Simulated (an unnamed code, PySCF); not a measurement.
Noncovalent pair: H2O (SMILES O) (first 3 atoms) with H2O (SMILES O); geometry from B3LYP-D3(BJ)/def2-TZVP, rigid monomers moved along the line of their centres of mass till O1···H5 is 1.74 Å.
(charge 0, multiplicity 1):
```xyz
6

O     -0.092     0.246     0.605
H      0.778     0.273     0.192
H     -0.551    -0.498     0.199
O      0.249    -0.334     3.223
H      0.089    -0.057     2.306
H     -0.147     0.352     3.769
```

Interaction energies are E(AB) − E(A) − E(B) at the monomers' geometry in the complex; basis-set methods are counterpoise corrected. Rows marked so take none.

Cores are frozen in the correlated methods. CBS: X⁻³ extrapolation of the correlation energy, Hartree–Fock from the larger set. Rows in 6-311+G** carry no dispersion term and start afresh at each structure.

Programs: unnamed code; PySCF for 6-311+G** rows, the dispersion terms.

Task: Give the interaction energy at the level r2SCAN-D3(BJ)/def2-TZVPPD.

Result: -4.8 kcal/mol

Task: Predict the interaction energy from MP2/CBS(aug-cc-pVTZ, aug-cc-pVQZ) + ΔCCSD(T)/aug-cc-pVTZ.

Result: -4.3 kcal/mol

Task: Predict the interaction energy from B3LYP/6-311+G** (no counterpoise).

Result: -5.1 kcal/mol
